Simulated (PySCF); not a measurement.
Bond dissociation energies of acetone

System: acetone, `CC(C)=O` (C3H6O). Optimised structure (Å), atoms numbered from 1:
```
C    -1.2255    0.3628   -0.2111
C    -0.1033   -0.3171    0.5375
C     1.2802   -0.1760   -0.0516
O    -0.3014   -0.9415    1.5510
H    -1.3652   -0.1221   -1.1911
H    -0.9860    1.4191   -0.4094
H    -2.1553    0.2883    0.3662
H     1.5957    0.8795   -0.0188
H     1.9893   -0.7862    0.5215
H     1.2907   -0.4793   -1.1103
```

These are calculated values, PBE0-D3(BJ)/def2-TZVP in PySCF (grid level 2) at geometries from PBE0-D3(BJ)/def2-SVP. Thermal corrections: PBE0-D3(BJ)/def2-SVP frequencies, unscaled, ideal gas at 298.15 K and 1 bar, quasi-RRHO entropy.

```csv
bond,r / Å,radicals,BDE(298 K) / kJ/mol,BDFE / kJ/mol,D₀ / kJ/mol,Dₑ / kJ/mol
C1–C2,1.510,CH3• + C[C]=O,348,297,341,369
C1–H,1.102,[CH2]C(C)=O + H•,386,351,381,416
```

Homolysis to relaxed radicals in the gas phase; the table need not hold every single bond outside rings.

Weakest of these: C1–C2 (348 kJ/mol); strongest: C1–H (386 kJ/mol).

Against the Active Thermochemical Tables (version 1.112): C1–C2 353 (computed 348, error -5) kJ/mol.

Known limits: radicals beside a multiple bond are drawn in one resonance form, and their spin spreads.

The PySCF run behind this (10 atoms in its input) took 4.3 min of wall time on one thread of Arm Neoverse V1, with a peak memory of 0.43 GiB. The host was shared, so the time is rough.
